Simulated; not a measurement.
Input file:

```yaml
crystal:
  periodic: [false, false, false]
  atoms:
    - {symbol: Be, position_ang: [0.000000, 0.000000, 0.000000]}
    - {symbol: H, position_ang: [2.514427, 0.025215, 0.000000]}
    - {symbol: H, position_ang: [-1.279051, 2.164943, -0.005645]}
    - {symbol: H, position_ang: [-1.235377, -2.190158, 0.005645]}
basis:
  gaussian: {orbitals: 6-31G}
total_charge: -1
magnetization: {spin_polarized: true, initial_magnetization: 0}
correlation: {method: ccsdt_q_b, electrons: outside_noble_gas}
charge: 1
output: {forces: true}
```

```sh
$ dft run in.yaml --threads 1 --pin off --events-out ev --progress --plain --max-ram 2393MiB
```

(1) One thing in this input was set wrong on purpose, beside settings that are merely unusual. What is the gravest fault, and what does the program do?

Results:

(1) Unknown input key. How the run ends: refused.
```
Error: YAML parse error: error: line 13 column 1: unknown field `charge`, expected one of crystal, accuracy, basis, kpoints, hamiltonian, magnetization, projection, total_charge, correlation, batch, efield, external_charges, scf, relax, neb, saddle, md, ramp, phonons, dielectric, real_time, elastic, magnetic_configurations, gw, evaluate, workflow, output, checkpoint, execution
  --> <input>:13:1
   |
11 | magnetization: {spin_polarized: true, initial_magnetization: 0}
12 | correlation: {method: ccsdt_q_b, electrons: outside_noble_gas}
13 | charge: 1
   | ^ unknown field `charge`, expected one of crystal, accuracy, basis, kpoints, hamiltonian, magnetization, projection, total_charge, correlation, batch, efield, external_charges, scf, relax, neb, saddle, md, ramp, phonons, dielectric, real_time, elastic, magnetic_configurations, gw, evaluate, workflow, output, checkpoint, execution
14 | output: {forces: true}
   |
```

The calculation behind this (4 atoms in its input) lasted 0.03 s of wall time on one thread of Arm Neoverse V1. The host was shared, so the time is rough. The program was a development build.
